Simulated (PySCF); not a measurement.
Gas-phase reaction: 3 C₄H₈ (1-butene) + 4 C₃H₃ (propargyl) ⇌ 6 C₄H₆ (butadiene)

Computed with PySCF and rigid-rotor harmonic-oscillator thermochemistry at 1 bar. Table values come from the NASA 1993 polynomials. † marks an energy on the PBE0/def2-TZVP geometry and frequencies; other levels use their own. MP2 freezes the core. 6-31G* has spherical d functions here. Open shells (unrestricted): C₃H₃ (propargyl) (multiplicity 2); the rest are closed-shell singlets. B3LYP is the form with VWN-RPA correlation. MP2 isn't extrapolated to the basis-set limit. The table's entry may be an old estimate for C₃H₃ (propargyl) (not checked at source). Warning, spin contamination: C₃H₃ (propargyl) (HF/6-31G*, MP2/def2-TZVPP†).

```json
[
 {"level": "table", "ΔH°(298 K), kJ": "-722.4"},
 {"level": "B3LYP/6-31G*", "ΔH°(298 K), kJ": "-709.5"},
 {"level": "HF/6-31G*", "ΔH°(298 K), kJ": "___"},
 {"level": "MP2/def2-TZVPP†", "ΔH°(298 K), kJ": "___"},
 {"level": "PBE/def2-TZVP†", "ΔH°(298 K), kJ": "-711.6"},
 {"level": "PBE0/def2-SVP†", "ΔH°(298 K), kJ": "-710.0"},
 {"level": "PBE0/def2-TZVP", "ΔH°(298 K), kJ": "___"},
 {"level": "r2SCAN/def2-TZVP†", "ΔH°(298 K), kJ": "___"},
 {"level": "LDA/def2-TZVP†", "ΔH°(298 K), kJ": "-789.8"}
]
```

### Question
Complete the blanks.

### Answer

- HF/6-31G*, ΔH°(298 K), kJ: -462.5
- MP2/def2-TZVPP†, ΔH°(298 K), kJ: -863.0
- PBE0/def2-TZVP, ΔH°(298 K), kJ: -696.7
- r2SCAN/def2-TZVP†, ΔH°(298 K), kJ: -659.8
